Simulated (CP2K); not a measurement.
**C5H8 (1,4-pentadiene): a chain of runs**

We compute energy and forces (HF/DZVP-MOLOPT-PBE0-GTH), then energy and gradient (HF/DZVP-MOLOPT-PBE0-GTH), then energy and forces (HF/DZVP-MOLOPT-PBE0-GTH), then energy and gradient (HF/DZVP-MOLOPT-PBE0-GTH) of C5H8 (1,4-pentadiene). The setting varied is the vacuum round the molecule. 

Program for the calculation: CP2K 2026.2.

3 further runs of the same task are left out: 3 set aside as unsound or not needed.

**1. The system as given**

The species is C5H8 (13 atoms), meant as a singlet with charge 0. SMILES: `C=CCC=C`. The coordinates come from a GFN2-xTB relaxation. This is one conformer, not always the lowest.

Bond lengths: C1–C2 1.319 Å, C2–C3 1.500 Å, C3–C4 1.499 Å, C4–C5 1.319 Å, C1–H6 1.078 Å, C1–H7 1.077 Å, C2–H8 1.082 Å, C3–H9 1.093 Å, C3–H10 1.093 Å, C4–H11 1.082 Å, C5–H12 1.078 Å, C5–H13 1.077 Å. Some angles: C1–C2–C3 124.6°, C2–C3–C4 110.1°, C3–C4–C5 124.5°, C1–C2–H8 120.5°, C3–C2–H8 114.9°, C2–C1–H6 121.7°, C2–C1–H7 122.1°, C2–C3–H9 109.5°, C2–C3–H10 109.5°, C4–C3–H9 109.6°.

**2. Energy and forces at HF/DZVP-MOLOPT-PBE0-GTH (core potential, admm exchange PBEX, admm type ADMM2) (run 4)**

molecule.xyz reads:

```xyz
13

C     -0.906290     1.599370    -1.456390
C      0.033190     0.869740    -0.885910
C     -0.163690    -0.529690    -0.383450
C      0.054360    -0.579240     1.099200
C      1.008250    -1.271090     1.692140
H     -1.901840     1.217590    -1.615080
H     -0.721900     2.603810    -1.797240
H      1.025800     1.273180    -0.733350
H     -1.179730    -0.860330    -0.615570
H      0.544730    -1.198740    -0.878890
H     -0.630350     0.023410     1.681230
H      1.703780    -1.874920     1.131590
H      1.133690    -1.273090     2.761710
```

run.inp reads:

```
&FORCE_EVAL
  METHOD Quickstep
  &DFT
    BASIS_SET_FILE_NAME BASIS_MOLOPT_UZH
    BASIS_SET_FILE_NAME BASIS_ADMM_UZH
    POTENTIAL_FILE_NAME POTENTIAL_UZH
    CHARGE 0
    MULTIPLICITY 1
    # Quickstep
    &QS
      METHOD GPW
      EPS_DEFAULT 1.0E-10
    &END
    # real-space grids
    &MGRID
      CUTOFF 400
      REL_CUTOFF 50
      NGRIDS 4
    &END
    # isolated system
    &POISSON
      PERIODIC NONE
      POISSON_SOLVER MULTIPOLE
    &END
    &SCF
      SCF_GUESS ATOMIC
      EPS_SCF 1.0E-06
      MAX_SCF 40
      &OT ON
        MINIMIZER DIIS
        PRECONDITIONER FULL_ALL
      &END
      &OUTER_SCF
        EPS_SCF 1.0E-06
        MAX_SCF 10
      &END
    &END
    # functional
    &XC
      &XC_FUNCTIONAL NONE
      &END
      &HF
        FRACTION 1
        &SCREENING
          EPS_SCHWARZ 1.0E-09
          SCREEN_ON_INITIAL_P F
        &END
        &INTERACTION_POTENTIAL
          POTENTIAL_TYPE COULOMB
        &END
        &MEMORY
          MAX_MEMORY 1750
        &END
      &END
    &END
    &AUXILIARY_DENSITY_MATRIX_METHOD
      ADMM_TYPE ADMM2
      EXCH_CORRECTION_FUNC PBEX
    &END
    # extra output
    &PRINT
      &MOMENTS
        PERIODIC F
        REFERENCE COM
        MAX_MOMENT 1
      &END
      &MO_CUBES
        NLUMO 1
        NHOMO -1
        WRITE_CUBE F
      &END
      &HIRSHFELD OFF
      &END
    &END
  &END
  # structure
  &SUBSYS
    # vacuum box
    &CELL
      ABC [angstrom] 9.6 10.5 10.6
      PERIODIC NONE
    &END
    &TOPOLOGY
      COORD_FILE_NAME molecule.xyz
      COORD_FILE_FORMAT XYZ
      &CENTER_COORDINATES
      &END
    &END
    &KIND C
      BASIS_SET ORB DZVP-MOLOPT-PBE0-GTH-q4
      BASIS_SET AUX_FIT admm-dzp-q4
      POTENTIAL GTH-PBE0-q4
    &END
    &KIND H
      BASIS_SET ORB DZVP-MOLOPT-PBE0-GTH-q1
      BASIS_SET AUX_FIT admm-dzp-q1
      POTENTIAL GTH-PBE0-q1
    &END
  &END
  # extra output
  &PRINT
    &FORCES ON
    &END
  &END
&END
&GLOBAL
  PROJECT run
  RUN_TYPE ENERGY_FORCE
  PRINT_LEVEL MEDIUM
&END
```

Launch:

```
OMP_NUM_THREADS=2 cp2k.psmp -i run.inp -o run.out
```

What it wrote:

```text
CP2K| version string:                                       CP2K version 2026.2
[...]
 GLOBAL| Method name                                                        CP2K
[...]
 GLOBAL| Run type                                                   ENERGY_FORCE
[...]
 DFT| Spin restricted Kohn-Sham (RKS) calculation                            RKS
 DFT| Multiplicity                                                             1
[...]
 DFT| Charge                                                                   0
[...]
 QS| Method:                                                                 GPW
[...]
 QS| Density cutoff [a.u.]:                                                200.0
[...]
 QS| Relative density cutoff [a.u.]:                                        25.0
[...]
                             - Atoms:                                         13
[...]
                             - Spherical basis functions:                    105
[...]
 Number of electrons:                                                         28
[...]
     1 OT DIIS     0.15E+00    6.3     0.16569817       -28.0949890737 -2.81E+01
[...]
  *** SCF run converged in    27 steps ***
[...]
  Overlap energy of the core charge distribution:               0.00000635332751
  Self energy of the core charge distribution:                -77.60143588888488
  Core Hamiltonian energy:                                     24.35199908128738
  Hartree energy:                                              31.61752010530418
  Exchange-correlation energy:                                 -0.35385683258230
  Hartree-Fock Exchange energy:                               -10.05893953054622
  Total energy:                                               -32.04470671209432
[...]
 HOMO - LUMO gap [eV] :   13.244522
[...]
 ENERGY| Total FORCE_EVAL ( QS ) energy [hartree]            -32.044706712153584
[...]
```

Run time: 2.2 min. Hardware: 2 threads of Intel Xeon Platinum 8259CL at 2.50GHz (Skylake/Cascade Lake), shared host; peak memory 1.2 GiB.

**3. Energy and forces at HF/DZVP-MOLOPT-PBE0-GTH (core potential, admm exchange PBEX, admm type ADMM2) (run 5)**

molecule.xyz is that of step 2.

calc.inp reads:

```
&GLOBAL
 PROJECT calc
 RUN_TYPE ENERGY_FORCE
 PRINT_LEVEL MEDIUM
&END GLOBAL
&FORCE_EVAL
 METHOD QUICKSTEP
 &DFT
  BASIS_SET_FILE_NAME BASIS_MOLOPT_UZH
  BASIS_SET_FILE_NAME BASIS_ADMM_UZH
  POTENTIAL_FILE_NAME POTENTIAL_UZH
  &QS
   METHOD GPW
   EPS_DEFAULT 1.0E-10
  &END QS
  &MGRID
   CUTOFF 400
   REL_CUTOFF 50
   NGRIDS 4
  &END MGRID
  &POISSON
   PERIODIC NONE
   POISSON_SOLVER MULTIPOLE
  &END POISSON
  &SCF
   SCF_GUESS ATOMIC
   EPS_SCF 1.0E-06
   MAX_SCF 40
   &OT
    MINIMIZER DIIS
    PRECONDITIONER FULL_ALL
   &END OT
   &OUTER_SCF
    EPS_SCF 1.0E-06
    MAX_SCF 10
   &END OUTER_SCF
  &END SCF
  &XC
   &XC_FUNCTIONAL NONE
   &END XC_FUNCTIONAL
   &HF
    FRACTION 1
    &SCREENING
     EPS_SCHWARZ 1.0E-09
    &END SCREENING
    &MEMORY
     MAX_MEMORY 1750
    &END MEMORY
   &END HF
  &END XC
  &AUXILIARY_DENSITY_MATRIX_METHOD
   ADMM_TYPE ADMM2
   EXCH_CORRECTION_FUNC PBEX
  &END AUXILIARY_DENSITY_MATRIX_METHOD
  &PRINT
   &MOMENTS
    PERIODIC F
    REFERENCE COM
    MAX_MOMENT 1
   &END MOMENTS
   &MO_CUBES
    NLUMO 1
    NHOMO -1
    WRITE_CUBE F
   &END MO_CUBES
   &HIRSHFELD OFF
   &END HIRSHFELD
  &END PRINT
 &END DFT
 &SUBSYS
  &CELL
   ABC 10.6 11.5 11.6
   PERIODIC NONE
  &END CELL
  &TOPOLOGY
   COORD_FILE_NAME molecule.xyz
   COORD_FILE_FORMAT XYZ
   &CENTER_COORDINATES
   &END CENTER_COORDINATES
  &END TOPOLOGY
  &KIND C
   BASIS_SET ORB DZVP-MOLOPT-PBE0-GTH-q4
   BASIS_SET AUX_FIT admm-dzp-q4
   POTENTIAL GTH-PBE0-q4
  &END KIND
  &KIND H
   BASIS_SET ORB DZVP-MOLOPT-PBE0-GTH-q1
   BASIS_SET AUX_FIT admm-dzp-q1
   POTENTIAL GTH-PBE0-q1
  &END KIND
 &END SUBSYS
 &PRINT
  &FORCES ON
  &END FORCES
 &END PRINT
&END FORCE_EVAL
```

Launch:

```
OMP_NUM_THREADS=2 cp2k.psmp -i calc.inp -o calc.out
```

What it wrote:

```text
CP2K| version string:                                       CP2K version 2026.2
[...]
 GLOBAL| Method name                                                        CP2K
[...]
 GLOBAL| Run type                                                   ENERGY_FORCE
[...]
 DFT| Spin restricted Kohn-Sham (RKS) calculation                            RKS
 DFT| Multiplicity                                                             1
[...]
 DFT| Charge                                                                   0
[...]
 QS| Method:                                                                 GPW
[...]
 QS| Density cutoff [a.u.]:                                                200.0
[...]
 QS| Relative density cutoff [a.u.]:                                        25.0
[...]
                             - Atoms:                                         13
[...]
                             - Spherical basis functions:                    105
[...]
 Number of electrons:                                                         28
[...]
     1 OT DIIS     0.15E+00    7.4     0.16569366       -28.0950923273 -2.81E+01
[...]
  *** SCF run converged in    27 steps ***
[...]
  Overlap energy of the core charge distribution:               0.00000635332751
  Self energy of the core charge distribution:                -77.60143588888488
  Core Hamiltonian energy:                                     24.35197566001925
  Hartree energy:                                              31.61753551538344
  Exchange-correlation energy:                                 -0.35385463658645
  Hartree-Fock Exchange energy:                               -10.05893750333242
  Total energy:                                               -32.04471050007355
[...]
 HOMO - LUMO gap [eV] :   13.244512
[...]
 ENERGY| Total FORCE_EVAL ( QS ) energy [hartree]            -32.044710500133021
[...]
```

Run time: 2.6 min. Hardware: 2 threads of Intel Xeon Platinum 8259CL at 2.50GHz (Skylake/Cascade Lake), shared host; peak memory 1.5 GiB.

Run 6 isn't shown in full; the table further down has it.

**4. Energy and gradient at HF/DZVP-MOLOPT-PBE0-GTH (core potential, admm exchange PBEX, admm type ADMM2) (run 7)**

molecule.xyz is that of step 3.

run.inp reads:

```
&GLOBAL
 PROJECT run
 RUN_TYPE ENERGY_FORCE
 PRINT_LEVEL MEDIUM
&END GLOBAL

&FORCE_EVAL
 METHOD QS
 &DFT
  BASIS_SET_FILE_NAME BASIS_MOLOPT_UZH
  BASIS_SET_FILE_NAME BASIS_ADMM_UZH
  POTENTIAL_FILE_NAME POTENTIAL_UZH
  CHARGE 0
  MULTIPLICITY 1
  # Quickstep
  &QS
   METHOD GPW
   EPS_DEFAULT 1.0E-10
  &END QS
  # plane-wave cutoff in Ry
  &MGRID
   CUTOFF 400
   REL_CUTOFF 50
   NGRIDS 4
  &END MGRID
  # no periodic images
  &POISSON
   PERIODIC NONE
   POISSON_SOLVER MULTIPOLE
  &END POISSON
  &SCF
   SCF_GUESS ATOMIC
   EPS_SCF 1.0E-06
   MAX_SCF 40
   &OT ON
    MINIMIZER DIIS
    PRECONDITIONER FULL_ALL
   &END OT
   &OUTER_SCF
    EPS_SCF 1.0E-06
    MAX_SCF 10
   &END OUTER_SCF
  &END SCF
  &XC
   &XC_FUNCTIONAL NONE
   &END XC_FUNCTIONAL
   # exact exchange
   &HF
    FRACTION 1
    &SCREENING
     EPS_SCHWARZ 1.0E-09
     SCREEN_ON_INITIAL_P F
    &END SCREENING
    &INTERACTION_POTENTIAL
     POTENTIAL_TYPE COULOMB
    &END INTERACTION_POTENTIAL
    &MEMORY
     MAX_MEMORY 1750
    &END MEMORY
   &END HF
  &END XC
  &AUXILIARY_DENSITY_MATRIX_METHOD
   ADMM_TYPE ADMM2
   EXCH_CORRECTION_FUNC PBEX
  &END AUXILIARY_DENSITY_MATRIX_METHOD
  # extra output
  &PRINT
   &MOMENTS
    PERIODIC F
    REFERENCE COM
    MAX_MOMENT 1
   &END MOMENTS
   &MO_CUBES
    NLUMO 1
    NHOMO -1
    WRITE_CUBE F
   &END MO_CUBES
   &HIRSHFELD OFF
   &END HIRSHFELD
  &END PRINT
 &END DFT
 &SUBSYS
  &CELL
   ABC [angstrom] 15.6 16.5 16.6
   PERIODIC NONE
  &END CELL
  &TOPOLOGY
   COORD_FILE_NAME molecule.xyz
   COORD_FILE_FORMAT XYZ
   &CENTER_COORDINATES
   &END CENTER_COORDINATES
  &END TOPOLOGY
  &KIND C
   BASIS_SET ORB DZVP-MOLOPT-PBE0-GTH-q4
   BASIS_SET AUX_FIT admm-dzp-q4
   POTENTIAL GTH-PBE0-q4
  &END KIND
  &KIND H
   BASIS_SET ORB DZVP-MOLOPT-PBE0-GTH-q1
   BASIS_SET AUX_FIT admm-dzp-q1
   POTENTIAL GTH-PBE0-q1
  &END KIND
 &END SUBSYS
 # extra output
 &PRINT
  &FORCES ON
  &END FORCES
 &END PRINT
&END FORCE_EVAL
```

Launch:

```
OMP_NUM_THREADS=2 cp2k.psmp -i run.inp -o run.out
```

What it wrote:

```text
CP2K| version string:                                       CP2K version 2026.2
[...]
 GLOBAL| Method name                                                        CP2K
[...]
 GLOBAL| Run type                                                   ENERGY_FORCE
[...]
 DFT| Spin restricted Kohn-Sham (RKS) calculation                            RKS
 DFT| Multiplicity                                                             1
[...]
 DFT| Charge                                                                   0
[...]
 QS| Method:                                                                 GPW
[...]
 QS| Density cutoff [a.u.]:                                                200.0
[...]
 QS| Relative density cutoff [a.u.]:                                        25.0
[...]
                             - Atoms:                                         13
[...]
                             - Spherical basis functions:                    105
[...]
 Number of electrons:                                                         28
[...]
     1 OT DIIS     0.15E+00   16.4     0.16568632       -28.0952307529 -2.81E+01
[...]
  *** SCF run converged in    27 steps ***
[...]
  Overlap energy of the core charge distribution:               0.00000635332751
  Self energy of the core charge distribution:                -77.60143588888488
  Core Hamiltonian energy:                                     24.35193931675603
  Hartree energy:                                              31.61756034923391
  Exchange-correlation energy:                                 -0.35385331278751
  Hartree-Fock Exchange energy:                               -10.05893292275813
  Total energy:                                               -32.04471610511307
[...]
 HOMO - LUMO gap [eV] :   13.244427
[...]
 ENERGY| Total FORCE_EVAL ( QS ) energy [hartree]            -32.044716105171915
[...]
```

Wall time 6.5 min (2 threads of Intel Xeon Platinum 8259CL at 2.50GHz (Skylake/Cascade Lake), shared host); peak memory 3.6 GiB.

**5. Overview of the runs**

```tsv
run	vacuum round the molecule	cell	energy (Eh)	dipole moment (D)	HOMO energy (eV)	LUMO energy (eV)	wall time
4	3	(9.6, 10.5, 10.6)	-32.044707	0.11	-9.41	3.84	2.2 min
5	3.5	(10.6, 11.5, 11.6)	-32.044711	0.11	-9.41	3.83	2.6 min
6	4.5	(12.6, 13.5, 13.6)	-32.044717	0.11	-9.41	3.83	5 min
7	6	(15.6, 16.5, 16.6)	-32.044716	0.12	-9.42	3.83	6.5 min
```

Convergence of the dipole moment of singlet C5H8 with the vacuum round the molecule, against the last point:

```tsv
vacuum round the molecule	from the last (D)	wall time
3 Å	-0.0086	2.2 min
3.5 Å	-0.0052	2.6 min
4.5 Å	-0.0018	5 min
6 Å	+0.0000	6.5 min
```

Convergence of the HOMO energy of singlet C5H8 with the vacuum round the molecule, against the last point:

```tsv
vacuum round the molecule	from the last (eV)	wall time
3 Å	+0.0084	2.2 min
3.5 Å	+0.0056	2.6 min
4.5 Å	+0.0023	5 min
6 Å	+0.0000	6.5 min
```

**6. Results**

| quantity | value |
| --- | --- |
| run 7, HF/DZVP-MOLOPT-PBE0-GTH: total energy | -32.04472 Eh |
| run 7, HF/DZVP-MOLOPT-PBE0-GTH: dipole moment | 0.12 D |
| run 7, HF/DZVP-MOLOPT-PBE0-GTH: HOMO energy | -9.42 eV |
| run 7, HF/DZVP-MOLOPT-PBE0-GTH: LUMO energy | 3.83 eV |
| run 7, HF/DZVP-MOLOPT-PBE0-GTH: HOMO–LUMO gap | 13.24 eV |
| run 7, HF/DZVP-MOLOPT-PBE0-GTH: largest force on an atom | 1.250 eV/Å |

For the dipole moment of singlet C5H8 to stay within 0.005 D of the last point, 4.5 Å is the first point of the series from which all later ones do (5 min against 6.5 min). For the HOMO energy of singlet C5H8 to stay within 0.005 eV of the last point, 4.5 Å is the first point of the series from which all later ones do (5 min against 6.5 min). The total energy agrees within 0.001 eV over the runs. All runs together took 16 min, the longest 6.5 min.
